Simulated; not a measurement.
An input meant for Al3H4⁻ (charge -1, singlet; atoms displaced at random, 0.15 Å in each coordinate).

```yaml
crystal:
  periodic: [false, false, false]
  atoms:
    - {symbol: Al, position_ang: [-1.126101, -0.498514, -0.192420]}
    - {symbol: Al, position_ang: [1.347309, -0.616796, 0.688564]}
    - {symbol: Al, position_ang: [0.649017, 1.426032, -0.624236]}
    - {symbol: H, position_ang: [-2.239700, -0.281114, 0.927340]}
    - {symbol: H, position_ang: [1.688471, 0.094527, -0.764827]}
    - {symbol: H, position_ang: [-1.591223, -1.731209, -1.244283]}
    - {symbol: H, position_ang: [1.383968, 1.302299, 1.122209]}
basis:
  gaussian: {orbitals: def2-TZVPP, nuclear_model: gaussian}
total_charge: -1
magnetization: {spin_polarized: true, initial_magnetization: 8}
hamiltonian: {xc: {name: PBE0}, dispersion: d4}
scf: {lower_state_search: off}
output: {forces: true}
```

```sh
$ dft run in.yaml --threads 4 --pin off --events-out ev --progress --plain --max-ram 3916MiB
```

It prints (some lines left out):

```
Functional definition: PBE0
1136 factors; their error is unknown
mean field evaluation 1: about -19832.4755 eV, gradient 8.4e0 eV
mean field evaluation 2: about -19831.9020 eV, gradient 1.2e1 eV
mean field evaluation 4: about -19833.2472 eV, gradient 1.3e0 eV
mean field evaluation 8: about -19833.2755 eV, gradient 1.2e-1 eV
mean field evaluation 16: about -19833.3264 eV, gradient 9.2e-1 eV
mean field -19833.34767928 eV, -728.8620836877 hartree, gradient 2.7e-6 eV, S^2 20.014070; 0 other end points of the search recorded, 0 dependent functions left out
reference -19833.34771709 eV, -728.8620850770 hartree; 26, 18 occupied and 156, 164 virtual orbitals, 1136 factors
Total energy: -19833.50245295 eV, -728.8677715150 hartree
Atom 0 at    -1.126101    -0.498514    -0.192420 Å, force     0.525935     1.348982    -1.396919 eV/Å
Atom 1 at     1.347309    -0.616796     0.688564 Å, force     0.282038    -0.565474     1.348978 eV/Å
Atom 2 at     0.649017     1.426032    -0.624236 Å, force     0.720095     1.893548    -0.121305 eV/Å
Atom 3 at    -2.239700    -0.281114     0.927340 Å, force    -0.950578    -0.609188     1.397723 eV/Å
Atom 4 at     1.688471     0.094527    -0.764827 Å, force     0.297560    -0.329172    -0.697550 eV/Å
Atom 5 at    -1.591223    -1.731209    -1.244283 Å, force    -0.903499    -1.726607    -0.477871 eV/Å
Atom 6 at     1.383968     1.302299     1.122209 Å, force     0.028448    -0.012089    -0.053055 eV/Å
Dipole moment:    -0.228571    -0.480502     0.175713 e Å
Checks for a lower state left out: stability, starts, cluster_reference, orbital_swaps, neighbouring_geometries, increment
```

In this input the spin is set far too high (8 unpaired electrons typed, 0 in the singlet as meant). The run converged. The result belongs to that input, not to the species as meant.

The highest occupied level of an anion often lies above zero with these methods, and sets without diffuse functions describe the outer electron poorly.

Run time: the run behind this (7 atoms in its input) took 4.8 s on 4 threads of Arm Neoverse V2. The host was shared with other jobs. The program was a development build.
